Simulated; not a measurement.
# Nudged elastic band run: H₃S

input.yaml

```yaml
crystal:
  periodic: [false, false, false]
  atoms:
    - { symbol: H, position_ang: [-1.278737, 0.280946, 0.329984] }
    - { symbol: H, position_ang: [-2.032023, 0.329459, 0.225577] }
    - { symbol: S, position_ang: [1.84165, -0.098197, 0.341197] }
    - { symbol: H, position_ang: [1.46911, -0.512109, -0.896759] }
magnetization:
  spin_polarized: true
  initial_magnetization: 1
basis:
  gaussian: { orbitals: def2-SVP }
hamiltonian:
  xc: b3lyp
neb:
  order_check: false
  images: 5
  f_tol: 0.05
  max_iterations: 60
  final_atoms:
    - { symbol: H, position_ang: [-0.08054632, 0.15421205, 0.38198902] }
    - { symbol: H, position_ang: [-2.44389844, 0.33457048, 0.10696647] }
    - { symbol: S, position_ang: [1.26224654, -0.00843923, 0.38941733] }
    - { symbol: H, position_ang: [1.26219822, -0.48024431, -0.87837382] }
  initial_path:
    images:
      - { positions_ang: [[-1.278737, 0.280946, 0.329984], [-2.032023, 0.329459, 0.225577], [1.84165, -0.098197, 0.341197], [1.46911, -0.512109, -0.896759]] }
      - { positions_ang: [[-1.07330992, 0.24859969, 0.30920145], [-1.89699439, 0.30809211, 0.21351617], [1.60119024, -0.06241431, 0.35875548], [1.36911407, -0.49417848, -0.8814741]] }
      - { positions_ang: [[-0.86788284, 0.21625337, 0.28841889], [-1.76196579, 0.28672521, 0.20145533], [1.36073048, -0.02663162, 0.37631397], [1.26911814, -0.47624796, -0.86618919]] }
      - { positions_ang: [[-0.66245576, 0.18390706, 0.26763634], [-1.62693718, 0.26535832, 0.1893945], [1.12027072, 0.00915108, 0.39387245], [1.16912222, -0.45831745, -0.85090429]] }
      - { positions_ang: [[-0.46848595, 0.17400872, 0.3057539], [-1.8992576, 0.28842904, 0.16191849], [1.167596, 0.00328764, 0.39238741], [1.20014755, -0.4656264, -0.8600608]] }
      - { positions_ang: [[-0.27451613, 0.16411039, 0.34387146], [-2.17157802, 0.31149976, 0.13444248], [1.21492127, -0.00257579, 0.39090237], [1.23117288, -0.47293535, -0.86921731]] }
      - { positions_ang: [[-0.08054632, 0.15421205, 0.38198902], [-2.44389844, 0.33457048, 0.10696647], [1.26224654, -0.00843923, 0.38941733], [1.26219822, -0.48024431, -0.87837382]] }
```

Launched with:

```bash
$ dft run input.yaml --threads 1 --pin off --max-ram 2048MiB --backend cpu --events-out ev --progress --plain --runs-dir out
```

Output, in part (warnings, iteration lines, the closing report on the highest movable image, with atoms numbered from 0):

```
NEB end point (image 0): max|allowed force component| = 2.932e-3 eV/Å (the criterion of neb.relax_end_points is 1.000e-2)
NEB end point (image 6): max|allowed force component| = 2.852e-2 eV/Å (the criterion of neb.relax_end_points is 1.000e-2)
NEB iter   1: max|band force component| = 3.104e0 eV/Å  barrier→ = 1.1409 eV  barrier← = 0.4505 eV  Δτ_max = 0.1421 Å  (481 SCF iters)
NEB iter   2: max|band force component| = 2.623e0 eV/Å  barrier→ = 0.7338 eV  barrier← = 0.0433 eV  Δτ_max = 0.1129 Å  (230 SCF iters)
NEB iter   3: max|band force component| = 1.361e0 eV/Å  barrier→ = 0.7441 eV  barrier← = 0.0537 eV  Δτ_max = 0.0479 Å  (234 SCF iters)
NEB iter   4: max|band force component| = 2.492e-1 eV/Å  barrier→ = 0.7062 eV  barrier← = 0.0157 eV  CI = image 4  Δτ_max = 0.0419 Å  (242 SCF iters)
NEB iter   5: max|band force component| = 6.404e-2 eV/Å  barrier→ = 0.7053 eV  barrier← = 0.0148 eV  CI = image 4  Δτ_max = 0.0074 Å  (196 SCF iters)
NEB iter   6: max|band force component| = 1.535e-2 eV/Å  barrier→ = 0.7052 eV  barrier← = 0.0147 eV  CI = image 4  Δτ_max = 0.0000 Å  (453 SCF iters)
Total energy: -10878.65473473 eV, -399.7831876843 hartree
Atom 0 at    -0.338570     0.162033     0.321203 Å, force    -0.003310     0.002159     0.005218 eV/Å
Atom 1 at    -1.807876     0.265080     0.126430 Å, force     0.003854    -0.001410    -0.002780 eV/Å
Atom 2 at     1.034626     0.026179     0.407549 Å, force     0.000748    -0.001334    -0.003633 eV/Å
Atom 3 at     1.111820    -0.453193    -0.855183 Å, force    -0.001291     0.000585     0.001195 eV/Å
Dipole moment:    -0.163879    -0.048317    -0.183698 e Å
```

The run converged. A vibrational analysis at the climbing image gives one clearly imaginary mode, 372i cm⁻¹: a first-order saddle point.

Final band (atoms are numbered from 1 in the order of the input):

```csv
image,path coordinate (Å),energy (eV),H1–H2 (Å),H1–S3 (Å)
0,0.00,0.00,0.76,3.14
1,0.42,0.02,0.76,2.80
2,0.83,0.08,0.77,2.30
3,1.25,0.38,0.91,1.75
4,1.66,0.71,1.49,1.38
5,2.04,0.69,1.94,1.36
6,2.41,0.69,2.39,1.35
```

The run took 36 s on 1 thread of Arm Neoverse V1 (shared host), peak memory 0.091 GiB.
